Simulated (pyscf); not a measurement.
`[AsH3]` + `[OH][GaH2]` → `[OH][AsH2]` + `[GaH3]`, a four-centre exchange (singlet surface; As–H, Ga–O broken, As–O, Ga–H formed). PySCF, gas phase, ωB97X-D3(BJ)/def2-SVP geometries. Energies in kcal/mol from the separated reactants.

Small-basis levels: PySCF, no dispersion term, spherical d functions. AM1 to PM7: differences of heats of formation from MOPAC, which are fitted to 298 K values and so differ in kind from electronic energies by zero-point and thermal terms. Cost: rough CPU time at the saddle relative to B3LYP/6-31G*+LANL2DZ, from one job on a shared machine.

```tsv
level	barrier	reaction energy	cost
HF/3-21G	28.8	+31.9	0.1
MP2/6-31G*+LANL2DZ	[?]	+29.8	0.1
SVWN5/6-31G*+LANL2DZ	17.0	+32.5	0.8
PBE/6-31G*+LANL2DZ	26.6	+33.0	1
B3LYP/6-31G*+LANL2DZ	32.5	+31.9	1
B3LYP/6-311+G**+LANL2DZ	[?]	+34.5	1
PM3	3.5	+5.7	–
ωB97M-D3(BJ)/def2-TZVP	[?]	+24.4	–
```

### Question
Some entries are withheld; supply them.

### Answer

- MP2/6-31G*+LANL2DZ, barrier: 34.6
- B3LYP/6-311+G**+LANL2DZ, barrier: 33.8
- ωB97M-D3(BJ)/def2-TZVP, barrier: 29.1

Against the last row the barrier runs from -25.6 (PM3) to +5.4 kcal/mol (MP2/6-31G*+LANL2DZ). At HF/3-21G, SVWN5/6-31G*+LANL2DZ, PBE/6-31G*+LANL2DZ, B3LYP/6-311+G**+LANL2DZ, PM3 this geometry lies under one side, so the entry may be no barrier of that level: it is a single point on another level's saddle. ωB97M-D3(BJ)/def2-TZVP has limits of its own. On the product side the descent ends in an adduct with a Ga–O contact, 18.2 kcal/mol under the separated species and 19.2 kcal/mol under the saddle at ωB97X-D3(BJ)/def2-TZVP. What is counted as broken (Ga–O) persists as a longer contact in the product adduct; parting that adduct is a step of its own. At ωB97X-D3(BJ)/def2-TZVP the barrier from the zero used here is 25.5 kcal/mol. The same reactants have a lower exit, to H₂Ga–AsH₂ + H₂O (barrier +15.9 kcal/mol at ωB97M-D3(BJ)/def2-TZVP, against +29.1 kcal/mol here). One saddle was located; it need not be the lowest between these sides. In the def2 sets elements up to Kr have no core potential.
